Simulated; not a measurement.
Born–Oppenheimer molecular dynamics of C₂H₄S₂ (8 atoms, charge 0, multiplicity 1). It starts from a relaxed structure.

All numbers below come from an electronic-structure code, RKS B3LYP-D4/STO-3G.

```yaml
ensemble: NVT, Langevin thermostat
time_step: 0.5 fs
steps_asked: 600
set_temperature: 300 K
friction: 0.02 /fs
seed: 837910
```

First frame:

```xyz
8
Properties=species:S:1:pos:R:3
S -1.305 1.450 -0.152
C 0.058 0.670 0.677
C 0.730 -0.467 0.400
S 0.530 -1.650 -0.909
H -1.421 0.514 -1.138
H 0.372 1.241 1.560
H 1.549 -0.747 1.075
H -0.513 -1.012 -1.513
```

(1) How far do the bonds stretch over the last three quarters of this one trajectory? (Pairs bonded in most of those frames.)

Results:

(1) 
| bond | mean (Å) | spread (Å) | shortest | longest |
| --- | --- | --- | --- | --- |
| S1–C2 | 1.784 | 0.027 | 1.73 | 1.84 |
| S1–H5 | 1.368 | 0.035 | 1.30 | 1.45 |
| C2–C3 | 1.353 | 0.016 | 1.32 | 1.39 |
| C2–H6 | 1.100 | 0.018 | 1.06 | 1.14 |
| C3–S4 | 1.780 | 0.024 | 1.73 | 1.82 |
| C3–H7 | 1.100 | 0.028 | 1.04 | 1.16 |
| S4–H8 | 1.368 | 0.027 | 1.31 | 1.42 |

Mean temperature of the second half: 315 K. A run of 0.3 ps of so small a system gives no equilibrium averages. Limits of this set-up: minimal basis.

The run took 11 min on 1 thread of Arm Neoverse V1 (shared host), peak memory 0.09 GiB.
